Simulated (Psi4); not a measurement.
# SVWN5/def2-TZVPPD run of [NO2]+ (SMILES O=[N+]=O), part 2 of 2

Psi4 1.11.

## (3) The triplet: energy and forces at USVWN5/def2-TZVPPD

The input, job.dat:

```
memory 1600 MB

molecule {
  1 3
  O     -0.572980     0.927020    -0.209580
  N     -0.000010    -0.000010     0.000000
  O      0.572990    -0.927010     0.209580
  symmetry c1
}

set globals {
  basis                def2-TZVPPD
  reference            uks
  puream               true
  e_convergence        1e-09
  d_convergence        1e-08
  scf_type             pk
  dft_radial_points    99
  dft_spherical_points 590
  maxiter              100
}

result, w = gradient('scf', dft_functional={"name": "SVWN5", "x_functionals": {"LDA_X": {}}, "c_functionals": {"LDA_C_VWN": {}}}, return_wfn=True)
print_variables()
```

Started as:

```bash
$ psi4 job.dat job.out -n 1
```

job.out:

```text
Psi4 1.11 release

gradient() will perform analytic gradient computation.

   => Loading Basis Set <=

    Name: DEF2-TZVPPD
    Role: ORBITAL
    Keyword: BASIS

         ---------------------------------------------------------
                                   SCF
                              UKS Reference
                        1 Threads,   1525 MiB Core
         ---------------------------------------------------------

  ==> Geometry <==

    Molecular point group: c1
    Full point group: C1

    Geometry (in Angstrom), charge = 1, multiplicity = 3:

       Center              X                  Y                   Z               Mass
    ------------   -----------------  -----------------  -----------------  -----------------
         O           -0.000014359987     0.000000640109     1.109772783205    15.994914619570
         N           -0.000014359987     0.000000640109    -0.000003328541    14.003074004430
         O            0.000026931729    -0.000001200506    -1.109769869166    15.994914619570

  Running in c1 symmetry.

  Rotational constants: A = 4052474662.92454  B =      0.42788  C =      0.42788 [cm^-1]
  Rotational constants: A = 121490134018086.81250  B =  12827.38939  C =  12827.38939 [MHz]
  Nuclear repulsion =   68.664162171166481

  Charge       = 1
  Multiplicity = 3
  Electrons    = 22
  Nalpha       = 12
  Nbeta        = 10

  ==> Algorithm <==

  SCF Algorithm Type is PK.
  DIIS enabled.
  MOM disabled.
  Fractional occupation disabled.
  Guess Type is SAD.
  Energy threshold   = 1.00e-09
  Density threshold  = 1.00e-08
  Integral threshold = 1.00e-12

  ==> Primary Basis <==

  Basis Set: DEF2-TZVPPD
    Blend: DEF2-TZVPPD
    Number of shells: 41
    Number of basis functions: 117
    Number of Cartesian functions: 135
    Spherical Harmonics?: true
    Max angular momentum: 3

  ==> DFT Potential <==

   => LibXC <=

    Version 7.1.2

   => Composite Functional: SVWN5 <=

    Slater exchange
    Vosko, Wilk & Nusair (VWN5)

    Deriv               =              1
    GGA                 =          FALSE
    Meta                =          FALSE

    Exchange Hybrid     =          FALSE
    MP2 Hybrid          =          FALSE

   => Exchange Functionals <=

    1.0000         XC_LDA_X

   => Correlation Functionals <=

    1.0000     XC_LDA_C_VWN

   => LibXC Density Thresholds  <==

    XC_LDA_C_VWN:  1.00E-15
    XC_LDA_X:  1.00E-15

   => Molecular Quadrature <=

    Radial Scheme          =       TREUTLER
    Pruning Scheme         =           NONE
    Nuclear Scheme         =       TREUTLER

    Blocking Scheme        =         OCTREE
    BS radius alpha        =              1
    Pruning alpha          =              1
    Radial Points          =             99
    Spherical Points       =            590
    Total Points           =         171848
    Total Blocks           =           1325
    Max Points             =            256
    Max Functions          =            116
    Weights Tolerance      =       1.00E-15

  ==> Integral Setup <==

  Using in-core PK algorithm.
   Calculation information:
      Number of atoms:                   3
      Number of AO shells:              41
      Number of primitives:             68
      Number of atomic orbitals:       135
      Number of basis functions:       117

      Integral cutoff                 1.00e-12
      Number of threads:                 1

  Performing in-core PK
  Using 47658312 doubles for integral storage.
  We computed 362575 shell quartets total.
  Whereas there are 371091 unique shell quartets.

  ==> DiskJK: Disk-Based J/K Matrices <==

    J tasked:                  Yes
    K tasked:                   No
    wK tasked:                  No
    Memory [MiB]:             1029
    Schwarz Cutoff:          1E-12

  Cached 50.0% of DFT collocation blocks in 0.063 [GiB].

  Minimum eigenvalue in the overlap matrix is 4.5847899212E-05.
  Reciprocal condition number of the overlap matrix is 6.1477810673E-06.
    Using symmetric orthogonalization.

  ==> Pre-Iterations <==

  SCF Guess: Superposition of Atomic Densities via on-the-fly atomic UHF (no occupation information).

   -------------------------
    Irrep   Nso     Nmo
   -------------------------
     A        117     117
   -------------------------
    Total     117     117
   -------------------------

  ==> Iterations <==

                        Total Energy        Delta E     RMS |[F,P]|

   @UKS iter SAD:  -203.85439129006269   -2.03854e+02   0.00000e+00
   @UKS iter   1:  -203.08553111244706    7.68860e-01   2.09411e-03 ADIIS/DIIS
   @UKS iter   2:  -203.09165860900063   -6.12750e-03   1.69074e-03 ADIIS/DIIS
   @UKS iter   3:  -203.09886474822392   -7.20614e-03   1.07326e-03 ADIIS/DIIS
   @UKS iter   4:  -203.10367057405608   -4.80583e-03   1.74062e-04 ADIIS/DIIS
   @UKS iter   5:  -203.10381777322300   -1.47199e-04   2.65998e-05 DIIS
   @UKS iter   6:  -203.10382120473318   -3.43151e-06   6.82318e-06 DIIS
   @UKS iter   7:  -203.10382059052336    6.14210e-07   1.29038e-05 DIIS
   @UKS iter   8:  -203.10382147261191   -8.82089e-07   1.16627e-06 DIIS
   @UKS iter   9:  -203.10382148614178   -1.35299e-08   4.51029e-07 DIIS
   @UKS iter  10:  -203.10382148893183   -2.79005e-09   4.30157e-08 DIIS
   @UKS iter  11:  -203.10382148894448   -1.26477e-11   2.71083e-09 DIIS
  Energy and wave function converged.

  ==> Post-Iterations <==

   Electrons on quadrature grid:
      Nalpha   =   11.9999999953 ; deviation = -4.676e-09
      Nbeta    =    9.9999999993 ; deviation = -7.166e-10
      Ntotal   =   21.9999999946 ; deviation = -5.392e-09

   @Spin Contamination Metric:   2.022378046E-03
   @S^2 Expected:                2.000000000E+00
   @S^2 Observed:                2.002022378E+00
   @S   Expected:                1.000000000E+00
   @S   Observed:                1.000000000E+00

    Orbital Energies [Eh]
    ---------------------

    Alpha Occupied:

       1A    -19.146457     2A    -19.146382     3A    -14.420733
       4A     -1.622107     5A     -1.534367     6A     -0.949319
       7A     -0.949311     8A     -0.930663     9A     -0.895778
      10A     -0.775218    11A     -0.743576    12A     -0.467007

    Alpha Virtual:

      13A     -0.444960    14A     -0.321424    15A     -0.140117
      16A     -0.137189    17A     -0.134235    18A     -0.118107
      19A     -0.077741    20A     -0.059022    21A     -0.056115
      22A     -0.026398    23A     -0.026161    24A      0.011086
      25A      0.076855    26A      0.129928    27A      0.132324
      28A      0.139043    29A      0.142837    30A      0.153431
      31A      0.153586    32A      0.165741    33A      0.170283
      34A      0.181564    35A      0.187475    36A      0.302914
      37A      0.306995    38A      0.336111    39A      0.348273
      40A      0.349136    41A      0.352404    42A      0.396241
      43A      0.436787    44A      0.634491    45A      0.635174
      46A      0.653544    47A      0.662285    48A      0.708329
      49A      0.712891    50A      0.713596    51A      0.717839
      52A      0.915918    53A      0.920412    54A      0.925360
      55A      1.086637    56A      1.198714    57A      1.199032
      58A      1.433033    59A      1.440172    60A      1.440598
      61A      1.446679    62A      1.680334    63A      1.689684
      64A      1.795691    65A      1.886421    66A      1.894503
      67A      2.009317    68A      2.164996    69A      2.180261
      70A      2.449057    71A      2.473462    72A      2.755026
      73A      2.889209    74A      2.902034    75A      2.912026
      76A      3.071944    77A      3.230979    78A      3.231070
      79A      3.260025    80A      3.260533    81A      3.732311
      82A      3.739820    83A      3.920533    84A      3.969402
      85A      3.971014    86A      3.997626    87A      4.010759
      88A      4.020399    89A      4.527225    90A      4.527229
      91A      4.621917    92A      4.621927    93A      4.734576
      94A      4.734879    95A      5.130666    96A      5.388361
      97A      5.519976    98A      5.520099    99A      5.713197
     100A      5.754868   101A      5.777440   102A      5.810269
     103A      5.811060   104A      5.819231   105A      5.819631
     106A      5.927068   107A      5.951745   108A      6.495123
     109A      6.727962   110A      6.749439   111A      7.301409
     112A      7.318895   113A      7.334637   114A      8.582647
     115A     32.696004   116A     43.749786   117A     44.882211

    Beta Occupied:

       1A    -19.123579     2A    -19.123515     3A    -14.406662
       4A     -1.585825     5A     -1.497463     6A     -0.909816
       7A     -0.909356     8A     -0.881881     9A     -0.861706
      10A     -0.716391

    Beta Virtual:

      11A     -0.690871    12A     -0.419061    13A     -0.387937
      14A     -0.296120    15A     -0.132115    16A     -0.129619
      17A     -0.123975    18A     -0.113897    19A     -0.075417
      20A     -0.054593    21A     -0.053412    22A     -0.018921
      23A     -0.018661    24A      0.015126    25A      0.080091
      26A      0.136734    27A      0.139634    28A      0.146851
      29A      0.152927    30A      0.161014    31A      0.161434
      32A      0.173611    33A      0.177480    34A      0.191025
      35A      0.194990    36A      0.309494    37A      0.313869
      38A      0.343090    39A      0.354946    40A      0.354996
      41A      0.357197    42A      0.424077    43A      0.443579
      44A      0.642620    45A      0.646315    46A      0.668534
      47A      0.675141    48A      0.726225    49A      0.734120
      50A      0.734576    51A      0.735988    52A      0.933319
      53A      0.935051    54A      0.950197    55A      1.101305
      56A      1.232129    57A      1.233161    58A      1.460351
      59A      1.475956    60A      1.476921    61A      1.478481
      62A      1.702255    63A      1.721704    64A      1.814162
      65A      1.908065    66A      1.911633    67A      2.027617
      68A      2.193092    69A      2.208308    70A      2.495715
      71A      2.517615    72A      2.785092    73A      2.932211
      74A      2.933718    75A      2.952772    76A      3.101620
      77A      3.266268    78A      3.266272    79A      3.288889
      80A      3.289297    81A      3.751555    82A      3.771884
      83A      3.945325    84A      4.011391    85A      4.015568
      86A      4.024154    87A      4.042725    88A      4.056792
      89A      4.582331    90A      4.582432    91A      4.676912
      92A      4.677009    93A      4.775641    94A      4.776553
      95A      5.166188    96A      5.418483    97A      5.570811
      98A      5.571335    99A      5.746191   100A      5.799091
     101A      5.822384   102A      5.874589   103A      5.876490
     104A      5.892989   105A      5.894821   106A      5.972687
     107A      5.992753   108A      6.534698   109A      6.768617
     110A      6.788998   111A      7.337233   112A      7.360009
     113A      7.365615   114A      8.611937   115A     32.715145
     116A     43.779792   117A     44.911799

    Final Occupation by Irrep:
              A
    DOCC [    10 ]
    SOCC [     2 ]
    NA   [    12 ]
    NB   [    10 ]

  @UKS Final Energy:  -203.10382148894448

   => Energetics <=

    Nuclear Repulsion Energy =             68.6641621711664811
    One-Electron Energy =                -406.8213356650813353
    Two-Electron Energy =                 157.2247552477261365
    DFT Exchange-Correlation Energy =     -22.1714032427557513
    Empirical Dispersion Energy =           0.0000000000000000
    VV10 Nonlocal Energy =                  0.0000000000000000
    Total Energy =                       -203.1038214889444760

  UHF NO Occupations:
  HONO-2 :   10  A 1.9996892
  HONO-1 :   11  A 1.0000000
  HONO-0 :   12  A 1.0000000
  LUNO+0 :   13  A 0.0003108
  LUNO+1 :   14  A 0.0002542
  LUNO+2 :   15  A 0.0001915
  LUNO+3 :   16  A 0.0001033

Computation Completed

Properties will be evaluated at   0.000000,   0.000000,   0.000000 [a0]

Properties computed using the SCF density matrix

 Multipole Moments:

 ------------------------------------------------------------------------------------
     Multipole            Electronic (a.u.)      Nuclear  (a.u.)        Total (a.u.)
 ------------------------------------------------------------------------------------

 L = 1.  Multiply by 2.5417464519 to convert [e a0] to [Debye]
 Dipole X            :         -0.0000052            0.0000001           -0.0000051
 Dipole Y            :         -0.0000065           -0.0000000           -0.0000065
 Dipole Z            :          0.0000051            0.0000000            0.0000051
 Magnitude           :                                                    0.0000097

 ------------------------------------------------------------------------------------

	total time  =          9 seconds =       0.15 minutes

         ------------------------------------------------------------
                                   SCF GRAD
         ------------------------------------------------------------

  ==> Geometry <==

    Molecular point group: c1
    Full point group: C1

    Geometry (in Angstrom), charge = 1, multiplicity = 3:

       Center              X                  Y                   Z               Mass
    ------------   -----------------  -----------------  -----------------  -----------------
         O           -0.000014359987     0.000000640109     1.109772783205    15.994914619570
         N           -0.000014359987     0.000000640109    -0.000003328541    14.003074004430
         O            0.000026931729    -0.000001200506    -1.109769869166    15.994914619570

  Nuclear repulsion =   68.664162171166481

  ==> Basis Set <==

  Basis Set: DEF2-TZVPPD
    Blend: DEF2-TZVPPD
    Number of shells: 41
    Number of basis functions: 117
    Number of Cartesian functions: 135
    Spherical Harmonics?: true
    Max angular momentum: 3

  ==> DirectJKGrad: Integral-Direct SCF Gradients <==

    Gradient:                    1
    J tasked:                  Yes
    K tasked:                   No
    wK tasked:                  No
    Integrals threads:           1
    Schwarz Cutoff:          1E-12

  ==> DFT Potential <==

   => LibXC <=

    Version 7.1.2

   => Composite Functional: SVWN5 <=

    Slater exchange
    Vosko, Wilk & Nusair (VWN5)

    Deriv               =              1
    GGA                 =          FALSE
    Meta                =          FALSE

    Exchange Hybrid     =          FALSE
    MP2 Hybrid          =          FALSE

   => Exchange Functionals <=

    1.0000         XC_LDA_X

   => Correlation Functionals <=

    1.0000     XC_LDA_C_VWN

   => LibXC Density Thresholds  <==

    XC_LDA_C_VWN:  1.00E-15
    XC_LDA_X:  1.00E-15

   => Molecular Quadrature <=

    Radial Scheme          =       TREUTLER
    Pruning Scheme         =           NONE
    Nuclear Scheme         =       TREUTLER

    Blocking Scheme        =         OCTREE
    BS radius alpha        =              1
    Pruning alpha          =              1
    Radial Points          =             99
    Spherical Points       =            590
    Total Points           =         171848
    Total Blocks           =           1325
    Max Points             =            256
    Max Functions          =            116
    Weights Tolerance      =       1.00E-15

  -Total Gradient:
     Atom            X                  Y                   Z
    ------   -----------------  -----------------  -----------------
       1        0.000000492272     0.000005154736    -0.215268217079
       2        0.000007026713    -0.000010666635    -0.000021176248
       3       -0.000007518119     0.000005511850     0.215289393291

	total time  =          6 seconds =       0.10 minutes

  Variable Map:
  ----------------------------------------------------------------------------
  "CURRENT ENERGY"              =>    -203.103821488944
  "CURRENT REFERENCE ENERGY"    =>    -203.103821488944
  "DD SOLVATION ENERGY"         =>       0.000000000000
  "DFT FUNCTIONAL TOTAL ENERGY" =>    -203.103821488944
  "DFT TOTAL ENERGY"            =>    -203.103821488944
  "DFT VV10 ENERGY"             =>       0.000000000000
  "DFT XC ENERGY"               =>     -22.171403242756
  "GRID ELECTRONS ALPHA"        =>      11.999999995324
  "GRID ELECTRONS BETA"         =>       9.999999999283
  "GRID ELECTRONS TOTAL"        =>      21.999999994608
  "NUCLEAR REPULSION ENERGY"    =>      68.664162171166
  "ONE-ELECTRON ENERGY"         =>    -406.821335665081
  "PCM POLARIZATION ENERGY"     =>       0.000000000000
  "PE ENERGY"                   =>       0.000000000000
  "SCF ITERATION ENERGY"        =>    -203.103821488944
  "SCF ITERATIONS"              =>      11.000000000000
  "SCF TOTAL ENERGY"            =>    -203.103821488944
  "TWO-ELECTRON ENERGY"         =>     157.224755247726
  "XC GRID RADIAL POINTS"       =>      99.000000000000
  "XC GRID SPHERICAL POINTS"    =>     590.000000000000
  "XC GRID TOTAL POINTS"        =>  171848.000000000000

  Array Variable Map:
  ----------------------------------------------------------------------------
  "CURRENT DIPOLE"              =>      -0.000005131300 ... 0.000005128213 1 by 3
  "CURRENT GRADIENT"            =>       0.000000492272 ... 0.215289393291 3 by 3
  "DFT TOTAL GRADIENT"          =>       0.000000492272 ... 0.215289393291 3 by 3
  "SCF DIPOLE"                  =>      -0.000005131300 ... 0.000005128213 1 by 3
  "SCF TOTAL ENERGIES"          =>    -203.854391290063 ... -203.103821488944 1 by 12
  "SCF TOTAL GRADIENT"          =>       0.000000492272 ... 0.215289393291 3 by 3

    Psi4 run time: 0:00:14.53
```

It took 16 s on 1 thread of Intel Xeon 6975P-C (Granite Rapids), shared host; peak memory 0.63 GiB.

## (4) Results

What follows sums up all 2 parts.

At SVWN5/def2-TZVPPD:

| quantity | value |
| --- | --- |
| singlet: total energy | -203.35363 Eh |
| singlet: HOMO energy | -19.74 eV |
| singlet: LUMO energy | -12.18 eV |
| singlet: HOMO–LUMO gap | 7.55 eV |
| triplet: total energy | -203.10382 Eh |
| triplet: HOMO energy (highest over α and β) | -12.71 eV |
| triplet: ⟨S²⟩ | 2.002 |
| triplet: largest force on an atom | 11.071 eV/Å |
| vertical energy of the triplet above the singlet | 6.798 eV |

What this shows: At this shape the triplet lies 6.80 eV (157 kcal/mol) above the singlet.
